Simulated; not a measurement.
The input, for the program:

```yaml
crystal:
  periodic: [false, false, false]
  atoms:
    - {symbol: Sc, position_ang: [0.000000, 0.000000, 0.000000]}
    - {symbol: C, position_ang: [0.000000, 0.000000, 1.713600]}
basis:
  gaussian: {orbitals: def2-SVP}
total_charge: 1
magnetization: {spin_polarized: false}
hamiltonian: {xc: {name: B3LYP}}
correlation: {method: mp2, frozen_orbitals: {Sc: 20}}
output: {forces: true}
```

```sh
$ dft run in.yaml --threads 1 --pin off --events-out ev --progress --plain --max-ram 2393MiB
```

(1) How does this run end?

Results:

(1) Refused. The input was made wrong on purpose (wrong frozen-orbital counts), so the run isn't a sound calculation of what was asked.
```
Error: "frozen_orbitals" has no count for C
```

Cost: the MP2/def2-SVP run behind this (2 atoms in its input) lasted 0.06 s of wall time on one thread of Arm Neoverse V1. The host was shared with other jobs. The program was a development build.
